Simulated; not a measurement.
The input, for the program:

```yaml
crystal:
  periodic: [false, false, false]
  atoms:
    - {symbol: N, position_ang: [0.000000, 0.000000, 0.000000]}
    - {symbol: C, position_ang: [0.000000, 0.000000, 1.160084]}
basis:
  gaussian: {orbitals: 6-31G}
total_charge: 1
magnetization: {spin_polarized: false, initial_magnetization: 2}
correlation: {active_space: {ras: {orbitals: [3, 2, 11], electrons: 8, max_holes: 3, max_particles: 3}, fixed_orbitals: true}}
```

```sh
$ dft run in.yaml --threads 1 --pin off --events-out ev --progress --plain --max-ram 2393MiB
```

Output:

```
259 factors; integrals over basis functions are off by at most 1.9e-4 eV
mean field evaluation 1: about -2491.9646 eV, gradient 2.7e1 eV
mean field evaluation 2: about -2491.9766 eV, gradient 2.7e1 eV
mean field evaluation 4: about -2494.1265 eV, gradient 5.0e0 eV
mean field evaluation 8: about -2494.6408 eV, gradient 9.7e-1 eV
mean field evaluation 16: about -2494.6483 eV, gradient 9.3e-7 eV
mean field evaluation 32: about -2493.4826 eV, gradient 6.1e-2 eV
mean field evaluation 64: about -2492.8571 eV, gradient 6.5e0 eV
mean field evaluation 96: about -2494.6317 eV, gradient 2.5e-1 eV
a density is far from that of the atoms, so the factors are made again for it
280 factors; integrals over basis functions are off by at most 3.7e-5 eV
mean field evaluation 128: about -2494.6485 eV, gradient 2.9e-5 eV
mean field evaluation 160: about -2493.1998 eV, gradient 4.4e-1 eV
mean field evaluation 192: about -2494.4079 eV, gradient 3.6e0 eV
mean field -2494.64852425 eV, -91.6766423327 hartree, gradient 3.1e-6 eV, S^2 2.000000; 11 other end points of the search recorded, 0 dependent functions left out
reference -2494.64852425 eV, -91.6766423327 hartree; 7, 5 occupied and 11, 13 virtual orbitals, 280 factors
state -2499.19829427 eV, -91.8438432970 hartree
Total energy: -2499.19829427 eV, -91.8438432970 hartree
```

Ran on 1 thread of Arm Neoverse V1, shared host: 1.1 s wall, 0.07 GiB peak host memory.
